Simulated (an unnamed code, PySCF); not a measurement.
Process, species as SMILES: CCS + C (CH4) -> CC (C2H6) [ethane] + CS (CH4S)
Each molecule is optimised on its own at B3LYP-D3(BJ)/def2-TZVP (unnamed code), one conformer each, not searched for the lowest.
Geometry of the first species:
```
C
H 1 1.0895
H 1 1.0895 2 108.66
C 1 1.5216 2 110.62 3 -121.62
H 4 1.0912 1 111.13 2 -59.55
H 4 1.0912 5 108.12 1 122.21
H 4 1.0914 5 108.11 6 116.82
S 1 1.8346 2 108.91 3 118.50
H 8 1.3430 1 97.16 2 -59.17
```
Charge 0, spin multiplicity 1.

Wanted: bond separation energy (enthalpy at 298 K, with B3LYP-D3(BJ) rigid-rotor harmonic-oscillator terms from PySCF), in kcal/mol. Correlated levels leave the core frozen unless marked. Spin-orbit coupling is left out. Non-relativistic. Basis-set limits of correlation are two-point, X^-3; Hartree-Fock from the larger set. [CCSD(T)-MP2]/basis is that difference in the basis named.

From measured enthalpies of formation at 298 K: 3.4 kcal/mol (CCS -11.1, G2/97 table; C (CH4) -17.8, ATcT 1.112; CC (C2H6) -20.0, ATcT 1.112; CS (CH4S) -5.5, G2/97 table). It holds spin-orbit effects, and any other conformers, which the calculations lack, and core correlation, which the frozen-core levels lack. This is an older compilation, not checked against later work.

```
level                                                          program  bond separation energy (kcal/mol)  error against measurement
-------------------------------------------------------------  -------  ---------------------------------  -------------------------
HF/aug-cc-pV(D+d)Z                                             unnamed                                1.7                       -1.7
HF/aug-cc-pV(T+d)Z                                             unnamed                                1.5                       -1.9
revPBE/def2-TZVPD                                              unnamed                                1.9                       -1.5
RPA@PBE/cc-pV(Q+d)Z                                            unnamed                                2.6                       -0.8
SCS-MP2/STO-3G                                                 unnamed                                0.5                       -2.9
SCS-MP2/cc-pV(T+d)Z                                            unnamed                                2.8                       -0.6
RI-MP2/CBS(cc-pV(T+d)Z,cc-pV(Q+d)Z)+[CCSD(T)-MP2]/cc-pV(T+d)Z  unnamed                                3.0                       -0.4
```
